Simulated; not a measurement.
`C=CCOC=O` + `CCS` → `C=CCSCC` + `O=CO`  (substitution at a C–O bond)

Program: an electronic-structure code. Geometries: PBE0-D4/def2-TZVP. ΔE: electronic, gas phase. CCSD(T)/CBS adds triple-zeta CCSD(T) − MP2 to the extrapolated MP2 energy (def2 sets, frozen cores). This one scheme is used for every species. Functionals use def2-TZVPP. Each species was taken in one conformer, which may not be the lowest.

CCSD(T)/CBS gives -41.8 kJ/mol.

**Question.** Another level gave -34.7 kJ/mol. Which?
A. CAM-B3LYP/def2-TZVPP
B. B2PLYP/def2-TZVPP
C. revPBE-D4/def2-TZVPP
D. PBE-QIDH/def2-TZVPP

**Answer.** B. B2PLYP -34.7, PBE-QIDH -42.3, revPBE-D4 -48.5, CAM-B3LYP -27.1 kJ/mol.

Largest T1 diagnostic among the species: 0.016.

The D4 term adds −10.5 kJ/mol with B3LYP and −6.1 kJ/mol with PBE0; it sums over pairs of atoms, weighted by their polarisabilities, and B3LYP, whose exchange is more repulsive, gets the larger term. At CCSD(T), def2-SVP lies +13.7 kJ/mol from the extrapolated value and def2-TZVPP +3.8 kJ/mol. In def2-TZVPP, CCSD(T) changes the Hartree–Fock value by −19.0 kJ/mol (the triples alone add −3.2 kJ/mol) and MP2 changes it by −29.6 kJ/mol.

CCSD(T)/CBS has its own doubt, a few kJ/mol and more with outer-core shells, so smaller differences from it don't rank the levels.

B3LYP here is the variant with VWN-RPA as its local correlation; programs differ in this.

Wall-clock times of runs on species here: PBE0-D4/def2-TZVP vibrational analysis (4 runs), 50 s to 2.3 min each. They ran on 2 to 4 threads of various AMD EPYC and Intel Xeon processors (where recorded), plus one NVIDIA H100 GPU for one of the runs. Some shared hosts and GPUs; development build.
